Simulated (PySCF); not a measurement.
# CASCI(3,5)/6-311++G(2d,2p) (sfX2C, Cartesian functions) run of [C2H4]+ (SMILES [CH2][CH2+]), part 2 of 2

PySCF 2.14.0.

## Step 3: Singlet [C2H4]2+

The input, run.py:

```python
from pyscf import gto, mcscf

mol = gto.M(
    atom='''
C
C 1 1.306999
H 1 1.096959 2 125.08147
H 1 1.097602 3 109.94619 2 179.93478
H 2 1.097145 1 125.02774 3 -149.52175
H 2 1.097171 5 109.90547 1 -179.97635
''',
    spin=0,
    max_memory=1860,
    basis='6-311++g(2d,2p)',
    verbose=4,
    charge=2,
    cart=True,
)

mf = mol.RHF()
mf = mf.x2c()
mf.max_cycle = 100
mf.kernel()
if not mf.converged:
    mf = mf.newton().run(mf.mo_coeff, mf.mo_occ)

cas = mcscf.CASCI(mf, 5, 2)
cas.fix_spin_(ss=0.0)
cas.natorb = True
cas.kernel()
etot = cas.e_tot
print('E = %.10f Eh' % etot)
```

Command:

```
$ OMP_NUM_THREADS=1 python run.py
```

Log:

```text
PySCF version 2.14.0

[INPUT] num. atoms = 6
[INPUT] num. electrons = 14
[INPUT] charge = 2
[INPUT] spin (= nelec alpha-beta = 2S) = 0
[INPUT] symmetry False subgroup None
[INPUT] Mole.unit = angstrom
[INPUT] Cartesian GTO integrals (6d 10f)
[INPUT] Symbol           X                Y                Z      unit          X                Y                Z       unit  Magmom
[INPUT]  1 C      0.000000000000   0.000000000000   0.000000000000 AA    0.000000000000   0.000000000000   0.000000000000 Bohr   0.0
[INPUT]  2 C      1.306999000000   0.000000000000   0.000000000000 AA    2.469870155080   0.000000000000   0.000000000000 Bohr   0.0
[INPUT]  3 H     -0.630466900796   0.000000000000   0.897680641811 AA   -1.191409773107   0.000000000000   1.696370560346 Bohr   0.0
[INPUT]  4 H     -0.629123974143  -0.001174456704  -0.899406357668 AA   -1.188872009529  -0.002219401515  -1.699631690685 Bohr   0.0
[INPUT]  5 H      1.936730568821   0.455690647091  -0.774281173999 AA    3.659890352144   0.861130520528  -1.463179362265 Bohr   0.0
[INPUT]  6 H      1.937357610050  -0.455116634055   0.774145383881 AA    3.661075288336  -0.860045793098   1.462922756131 Bohr   0.0

nuclear repulsion = 33.4350975866125
number of shells = 46
number of NR pGTOs = 132
number of NR cGTOs = 98
basis = 6-311++g(2d,2p)
ecp = {}

******** <class 'pyscf.x2c.sfx2c1e.sfX2C1eRHF'> ********
method = sfX2C1eRHF
initial guess = minao
damping factor = 0
level_shift factor = 0
DIIS = <class 'pyscf.scf.diis.CDIIS'>
diis_start_cycle = 1
diis_space = 8
diis_damp = 0
SCF conv_tol = 1e-09
SCF conv_tol_grad = None
SCF max_cycles = 100
direct_scf = True
direct_scf_tol = 1e-13

******** <class 'pyscf.x2c.sfx2c1e.SpinFreeX2CHelper'> ********
approx = 1e
xuncontract = 1
Set gradient conv threshold to 3.16228e-05
Initial guess from minao.
init E= -78.1903204140606
  HOMO = -0.404632037578333  LUMO = -0.246766245467031  gap/eV = 4.29575
cycle= 1 E= -76.8878103437909  delta_E=  1.3  |g|= 0.706  |ddm|=  1.4
  HOMO = -1.24389235052779  LUMO = -0.792469379418536  gap/eV = 12.28384
cycle= 2 E= -77.0595695779816  delta_E= -0.172  |g|= 0.216  |ddm|= 0.533
  HOMO = -1.14052213132673  LUMO = -0.644264614478047  gap/eV = 13.50385
cycle= 3 E= -77.0724357596536  delta_E= -0.0129  |g|= 0.0443  |ddm|= 0.199
  HOMO = -1.13850655797041  LUMO = -0.635158641483368  gap/eV = 13.69679
cycle= 4 E= -77.0741601872039  delta_E= -0.00172  |g|= 0.0174  |ddm|= 0.0562
  HOMO = -1.13984483899072  LUMO = -0.63538831189917  gap/eV = 13.72696
cycle= 5 E= -77.0746609067793  delta_E= -0.000501  |g|= 0.00889  |ddm|= 0.0266
  HOMO = -1.13978040665708  LUMO = -0.635403217044265  gap/eV = 13.72480
cycle= 6 E= -77.0748573917756  delta_E= -0.000196  |g|= 0.00296  |ddm|= 0.0227
  HOMO = -1.1391209230612  LUMO = -0.635684238409347  gap/eV = 13.69921
cycle= 7 E= -77.0748762282295  delta_E= -1.88e-05  |g|= 0.000475  |ddm|= 0.00797
  HOMO = -1.13911167453894  LUMO = -0.63570747876831  gap/eV = 13.69833
cycle= 8 E= -77.0748765020215  delta_E= -2.74e-07  |g|= 5.48e-05  |ddm|= 0.00103
  HOMO = -1.13910291946711  LUMO = -0.635709714373276  gap/eV = 13.69803
cycle= 9 E= -77.0748765036375  delta_E= -1.62e-09  |g|= 5.19e-06  |ddm|= 8.41e-05
  HOMO = -1.13910354152928  LUMO = -0.635709459587007  gap/eV = 13.69805
cycle= 10 E= -77.0748765036544  delta_E= -1.69e-11  |g|= 6.93e-07  |ddm|= 1.12e-05
  HOMO = -1.13910335189226  LUMO = -0.635709376310917  gap/eV = 13.69805
Extra cycle  E= -77.0748765036547  delta_E= -2.84e-13  |g|= 2.22e-07  |ddm|= 7.82e-07
converged SCF energy = -77.0748765036547

******** <class 'pyscf.mcscf.casci.CASCI'> ********
CAS (1e+1e, 5o), ncore = 6, nvir = 87
natorb = True
canonicalization = True
sorting_mo_energy = False
******** <class 'pyscf.fci.addons.SpinPenaltyFCISolver'> ********
max. cycles = 200
conv_tol = 1e-08
davidson only = True
linear dependence = 1e-12
level shift = 0.001
max iter space = 12
nroots = 1
pspace_size = 400
spin = None
Natural occ [1.99046957e+00 7.50110295e-03 1.87373090e-03 1.41265693e-04
 1.43344728e-05]
Natural orbital (expansion on meta-Lowdin AOs) in CAS space
               #1        #2        #3        #4        #5
0  C 1s         -0.00000   0.00000  -0.00000  -0.00000  -0.00133
0  C 2s          0.00010  -0.00024  -0.00023  -0.00082  -0.14974
0  C 3s         -0.00003   0.00004   0.00004  -0.00021  -0.14458
0  C 4s          0.00004   0.00001   0.00001  -0.00054  -0.20873
0  C 5s          0.00002   0.00001  -0.00000  -0.00026  -0.15250
0  C 2px         0.00016  -0.00023  -0.00019  -0.00028  -0.14675
0  C 2py         0.22656   0.66082   0.65967  -0.06067   0.00000
0  C 2pz         0.52129  -0.11401  -0.04667  -0.18503  -0.00016
0  C 3px        -0.00003  -0.00001  -0.00003  -0.00014  -0.12862
0  C 3py         0.02525  -0.04546  -0.16845   0.10509  -0.00021
0  C 3pz        -0.02544   0.00632  -0.03739   0.15009  -0.00056
0  C 4px        -0.00001   0.00000   0.00001  -0.00012   0.03536
0  C 4py         0.00983   0.00214  -0.00816   0.06097  -0.00020
0  C 4pz         0.01928  -0.00312   0.00907  -0.23968   0.00051
0  C 5px         0.00001  -0.00000   0.00001   0.00037  -0.06746
0  C 5py        -0.00819  -0.00230  -0.00787  -0.07631   0.00023
0  C 5pz        -0.00176   0.00339  -0.01610   0.28993  -0.00064
0  C 3dxx       -0.00004   0.00001  -0.00000   0.00001  -0.03721
0  C 3dxy        0.01710   0.03289  -0.04602   0.02935  -0.00001
0  C 3dxz       -0.01616   0.02157  -0.03182  -0.00711  -0.00003
0  C 3dyy       -0.00001  -0.00001  -0.00002   0.00008   0.05537
0  C 3dyz       -0.00005  -0.00001  -0.00001   0.00002   0.00843
0  C 3dzz        0.00007  -0.00002  -0.00000   0.00001   0.01925
0  C 4dxx       -0.00003   0.00004   0.00003  -0.00017  -0.06764
0  C 4dxy       -0.00296  -0.00115  -0.02349   0.01082  -0.00000
0  C 4dxz        0.01523  -0.00635   0.00013   0.01312  -0.00000
0  C 4dyy       -0.00002   0.00002   0.00003  -0.00016  -0.10151
0  C 4dyz       -0.00001  -0.00001  -0.00000   0.00001   0.00440
0  C 4dzz       -0.00002   0.00002   0.00005  -0.00014  -0.09230
1  C 1s         -0.00000   0.00000  -0.00000  -0.00000  -0.00133
1  C 2s         -0.00001   0.00016  -0.00009   0.00025  -0.14954
1  C 3s         -0.00000   0.00001   0.00002  -0.00015  -0.14444
1  C 4s          0.00001   0.00002   0.00001  -0.00005  -0.20894
1  C 5s          0.00001   0.00001   0.00000  -0.00012  -0.15257
1  C 2px        -0.00037   0.00007   0.00004   0.00018   0.14668
1  C 2py         0.45944   0.51216  -0.54508   0.14597   0.00001
1  C 2pz        -0.33487   0.43305  -0.37429  -0.12877   0.00028
1  C 3px         0.00004  -0.00003  -0.00000   0.00056   0.12881
1  C 3py        -0.03467   0.04242  -0.12630   0.01466   0.00017
1  C 3pz         0.00918   0.01760  -0.11757   0.18268  -0.00040
1  C 4px        -0.00002   0.00001   0.00001  -0.00046  -0.03531
1  C 4py         0.01824   0.00027   0.00245   0.06873  -0.00020
1  C 4pz        -0.01164   0.00375   0.01195  -0.23754   0.00053
1  C 5px        -0.00002  -0.00001  -0.00003   0.00073   0.06758
1  C 5py        -0.00795  -0.00027   0.01494  -0.08095   0.00025
1  C 5pz        -0.00263  -0.00407  -0.00989   0.28865  -0.00066
1  C 3dxx       -0.00001   0.00001  -0.00000  -0.00008  -0.03722
1  C 3dxy       -0.00655  -0.03927  -0.05582   0.02173  -0.00002
1  C 3dxz       -0.02261   0.00194   0.00411   0.02099   0.00002
1  C 3dyy       -0.00001  -0.00000  -0.00001  -0.00001   0.04121
1  C 3dyz       -0.00003  -0.00000  -0.00000  -0.00005  -0.03080
1  C 3dzz        0.00002  -0.00000  -0.00000   0.00016   0.03329
1  C 4dxx       -0.00001   0.00000   0.00001  -0.00004  -0.06752
1  C 4dxy       -0.00516   0.00421  -0.02019   0.01598  -0.00002
1  C 4dxz        0.01464  -0.00489  -0.01202  -0.00582   0.00003
1  C 4dyy        0.00000   0.00001   0.00002  -0.00008  -0.09642
1  C 4dyz       -0.00000  -0.00000  -0.00001  -0.00002  -0.01038
1  C 4dzz       -0.00001   0.00001   0.00002  -0.00017  -0.09714
2  H 1s          0.29128  -0.15161   0.10384   0.30476  -0.24161
2  H 2s          0.02238  -0.00189  -0.00293  -0.19408   0.28475
2  H 3s         -0.03278   0.00139   0.00962   0.05210   0.11521
2  H 4s          0.00443  -0.00316   0.00758  -0.03157  -0.05361
2  H 2px         0.01215  -0.00279  -0.00704  -0.02350  -0.03014
2  H 2py        -0.00195   0.01184   0.05521  -0.02228   0.00349
2  H 2pz        -0.01697   0.00638  -0.00809   0.03397  -0.04548
2  H 3px        -0.00328   0.00291  -0.00759  -0.00941  -0.00748
2  H 3py        -0.00219  -0.00135   0.01265  -0.00868   0.00165
2  H 3pz         0.00203  -0.00383   0.00584   0.02151  -0.02313
3  H 1s         -0.29196   0.15186  -0.10422  -0.30707  -0.24098
3  H 2s         -0.02241   0.00183   0.00292   0.19606   0.28400
3  H 3s          0.03280  -0.00139  -0.00971  -0.05197   0.11523
3  H 4s         -0.00444   0.00317  -0.00759   0.03152  -0.05370
3  H 2px        -0.01220   0.00275   0.00709   0.02348  -0.03028
3  H 2py        -0.00196   0.01188   0.05517  -0.02224  -0.00339
3  H 2pz        -0.01700   0.00641  -0.00818   0.03437   0.04533
3  H 3px         0.00325  -0.00291   0.00758   0.00940  -0.00753
3  H 3py        -0.00217  -0.00135   0.01265  -0.00865  -0.00160
3  H 3pz         0.00206  -0.00384   0.00582   0.02167   0.02306
4  H 1s          0.29162  -0.15168  -0.10412  -0.30570  -0.24063
4  H 2s          0.02238  -0.00188   0.00292   0.19491   0.28373
4  H 3s         -0.03280   0.00138  -0.00968  -0.05189   0.11539
4  H 4s          0.00444  -0.00315  -0.00758   0.03145  -0.05401
4  H 2px        -0.01217   0.00277  -0.00706  -0.02331   0.03056
4  H 2py        -0.01029   0.01347  -0.04346   0.00190  -0.01989
4  H 2pz         0.01366   0.00050  -0.03497   0.04081   0.04083
4  H 3px         0.00327  -0.00291  -0.00759  -0.00934   0.00746
4  H 3py        -0.00084  -0.00310  -0.01386  -0.00346  -0.01031
4  H 3pz        -0.00287   0.00263  -0.00138   0.02305   0.02080
5  H 1s         -0.29173   0.15183   0.10401   0.30595  -0.24157
5  H 2s         -0.02241   0.00183  -0.00294  -0.19508   0.28461
5  H 3s          0.03280  -0.00140   0.00965   0.05218   0.11524
5  H 4s         -0.00443   0.00317   0.00759  -0.03161  -0.05385
5  H 2px         0.01219  -0.00280   0.00704   0.02363   0.03043
5  H 2py        -0.01028   0.01345  -0.04350   0.00191   0.01996
5  H 2pz         0.01365   0.00050  -0.03496   0.04066  -0.04100
5  H 3px        -0.00327   0.00291   0.00758   0.00947   0.00742
5  H 3py        -0.00085  -0.00311  -0.01387  -0.00344   0.01033
5  H 3pz        -0.00287   0.00263  -0.00138   0.02296  -0.02087
<CAS-nat-orb|mo-hf>  7      7        0.99992335
<CAS-nat-orb|mo-hf>  8      8        0.99992334
<CAS-nat-orb|mo-hf>  9      9        0.99971693
<CAS-nat-orb|mo-hf>  10     11       0.99970999
<CAS-nat-orb|mo-hf>  11     10       0.99999305
CASCI converged
CASCI E = -77.0772993569293  E(CI) = -2.69737142043259  S^2 = 0.0000000
E = -77.0772993569 Eh
```

Wall time 2.2 s (1 thread of Arm Neoverse V1, shared host); peak memory 0.21 GiB.

## Step 4: What came out

The summary covers parts 1 to 2.


```
                                                      quantity         value
                                 doublet [C2H4]+: total energy  -77.75035 Eh
                                singlet [C2H4]2+: total energy  -77.07730 Eh
         singlet [C2H4]2+: HOMO energy (Hartree–Fock orbitals)     -31.00 eV
         singlet [C2H4]2+: LUMO energy (Hartree–Fock orbitals)     -17.30 eV
       singlet [C2H4]2+: HOMO–LUMO gap (Hartree–Fock orbitals)      13.70 eV
vertical ionisation energy (to the singlet dication), in doubt     18.315 eV
```

**Reading.** The vertical ionisation energy comes to 18.31 eV (1767 kJ/mol). Only the singlet of the ionised species was computed; a triplet could lie lower. Mulliken charges (singlet [C2H4]2+) of the mean-field density run from +0.29 on H4 to +0.42 on C1; in a basis this large or diffuse they mean little.
